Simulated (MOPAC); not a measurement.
MOPAC input (PM6):

```
PM6 FORCE THERMO(298,298) PRECISE LET CHARGE=-1 GEO-OK AUX(PRECISION=9) THREADS=1
H2N

N     0.00240781 1    0.13253959 1    0.01951448 1
H    -0.79210073 1   -0.47269922 1   -0.06053888 1
H     0.77446763 1   -0.49794260 1   -0.08237368 1
```

From the last part of the output:

```
     H    3   4.358543   0.879521   4.651600

          HEAT OF FORMATION =      43.157018 KCALS/MOLE

          ZERO POINT ENERGY      10.559 KCAL/MOL

           NORMAL COORDINATE ANALYSIS (Total motion = 1 Angstrom)

   Root No.       1         2         3

                 1 A1      1 B2      2 A1

                1644.7    2829.5    2911.9

           1   -0.0349   -0.0417   -0.0223
           2   -0.0438    0.0332   -0.0279
           3    0.0000   -0.0000    0.0000
           4    0.0335    0.4734    0.4779
           5    0.4708    0.0000   -0.0635
           6   -0.0000   -0.0000    0.0000
           7    0.4515    0.1055   -0.1684
           8    0.1376   -0.4615    0.4518
           9   -0.0000    0.0000   -0.0000

           MASS-WEIGHTED COORDINATE ANALYSIS (NORMAL COORDINATES)

   Root No.       1         2         3

                 1 A1      1 B2      2 A1

                1644.7    2829.5    2911.9

           1   -0.1860   -0.2224   -0.1195
           2   -0.2333    0.1773   -0.1499
           3    0.0000   -0.0000    0.0000
           4    0.0479    0.6779    0.6879
           5    0.6732    0.0000   -0.0915
           6   -0.0000   -0.0000    0.0000
           7    0.6456    0.1510   -0.2424
           8    0.1967   -0.6609    0.6503
           9   -0.0000    0.0000   -0.0000

          DESCRIPTION OF VIBRATIONS

 VIBRATION          1    1A1         ATOM PAIR     ENERGY CONTRIBUTION    RADIAL
 FREQUENCY          1644.69         N 1 -- H 3         +50.0% ( 55.0%)      6.2%
 TRANSITION DIPOLE   0.1929         N 1 -- H 2         +50.0% ( 55.0%)      6.2%
 TRAVEL (Ang.)       0.2783
 REDUCED MASS        0.5293
 EFFECTIVE MASS      1.6341
 FORCE CONSTANT      0.8435

 VIBRATION          2    1B2         ATOM PAIR     ENERGY CONTRIBUTION    RADIAL
 FREQUENCY          2829.50         N 1 -- H 3         +50.0% ( 72.3%)     96.3%
 TRANSITION DIPOLE   0.2196         N 1 -- H 2         +50.0% ( 72.3%)     96.3%
 TRAVEL (Ang.)       0.2146
 REDUCED MASS        0.5173
 EFFECTIVE MASS      1.5017
 FORCE CONSTANT      2.4403

 VIBRATION          3    2A1         ATOM PAIR     ENERGY CONTRIBUTION    RADIAL
 FREQUENCY          2911.92         N 1 -- H 2         +50.0% ( 68.9%)     99.5%
 TRANSITION DIPOLE   0.1559         N 1 -- H 3         +50.0% ( 68.9%)     99.5%
 TRAVEL (Ang.)       0.2182
 REDUCED MASS        0.4865
 EFFECTIVE MASS      1.2280
 FORCE CONSTANT      2.4305

      SYMMETRY NUMBER FOR POINT-GROUP C2v =  2

          SYSTEM IS A GROUND STATE

 H2N

          MOLECULE IS NOT LINEAR

          THERE ARE  3 GENUINE VIBRATIONS IN THIS SYSTEM
          THIS THERMODYNAMICS CALCULATION IS LIMITED TO
          MOLECULES WHICH HAVE NO INTERNAL ROTATIONS

                    CALCULATED THERMODYNAMIC PROPERTIES
                                          *
   TEMP. (K)   PARTITION FUNCTION   H.O.F.    ENTHALPY  HEAT CAPACITY ENTROPY
                                   KCAL/MOL   CAL/MOLE    CAL/K/MOL  CAL/K/MOL

 298.00  VIB.     0.1000D+01                     1.6903     0.0454     0.0064
         ROT.     0.4884D+02                   888.2803     2.9808    10.7081
         INT.     0.4886D+02                   889.9706     3.0262    10.7145
         TRA.     0.6200D+26                  1480.4672     4.9680    34.2574
         TOT.                       43.157    2370.4378     7.9942    44.9719

   *: NOTE: HEATS OF FORMATION ARE RELATIVE TO THE
            ELEMENTS IN THEIR STANDARD STATE AT 298K
              (=  Standard Enthalpy of Formation).

            Hvib:  Zero-point energy is not included.
                   frequencies of less than zero cm-1 are not included.
            Hrot = (3/2)RT
            Htra = (3/2)RT + pV = (5/2)RT

            Heat capacity is Cp, not Cv

          For more information, see: HTTP://OpenMOPAC.net/Manual/thermochemistry.html

           FORCE CONSTANT IN CARTESIAN COORDINATES (Millidynes/A)

    ATOM   CHEMICAL       X               Y               Z
   NUMBER   SYMBOL  FORCE CONSTANT  FORCE CONSTANT  FORCE CONSTANT

      1       N        5.040326        4.865233       -0.001898
      2       H        4.571566        0.770312       -0.000919
      3       H        1.074209        4.267669       -0.000919

 **********************
 *                    *
 * JOB ENDED NORMALLY *
 *                    *
 **********************

 == MOPAC DONE ==
```

The dipole moment of an ion depends on the origin.
